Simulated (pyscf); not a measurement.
Elementary routes open to `[OH][PH][OH]` + `[SiH2]` [singlet] in the gas phase (singlet surface):
A. `[OH][SiH2][PH][OH]` (O–P broken; O–Si, P–Si formed)
B. `[OH][PH][O][SiH3]` (H–O broken; O–Si, H–Si formed)

PySCF, gas phase, ωB97X-D3(BJ)/def2-SVP geometries. Correlated levels are frozen-core, on RHF or UHF. ΔMP2 is the change of the MP2 total energy from the triple- to the quadruple-zeta basis.

Q: Rank the routes by free-energy barrier at 900 K, lowest first, for CCSD(T)/def2-TZVPP + ΔMP2(QZVPP) energies (ideal gas, 1 atm, RRHO with modes under 100 cm⁻¹ raised to 100, one conformer, R ln 2 for rigid chiral ones).

A: B (151.6 kJ/mol), A (158.3 kJ/mol)

Route B is the fastest of these, ahead of the next by 6.7 kJ/mol. The most stable products are those of B (ΔG = -182.7 kJ/mol), so kinetics and thermodynamics agree. At 298 K the two barriers are almost equal, too close to rank: B's looser saddle gains from entropy as the temperature rises. A: On the reactant side the descent ends in an adduct with a O–Si contact, 101.6 kJ/mol under the separated species and 90.8 kJ/mol under the saddle at ωB97X-D3(BJ)/def2-TZVP. B: On the reactant side the descent ends in an adduct with a O–Si contact, 76.9 kJ/mol under the separated species and 83.2 kJ/mol under the saddle at ωB97X-D3(BJ)/def2-TZVP. Only these routes are compared; each barrier is that of the saddle found, and lower ones may exist. The CCSD(T) − MP2 part came from the unnamed code, without density fitting, on the same reference.
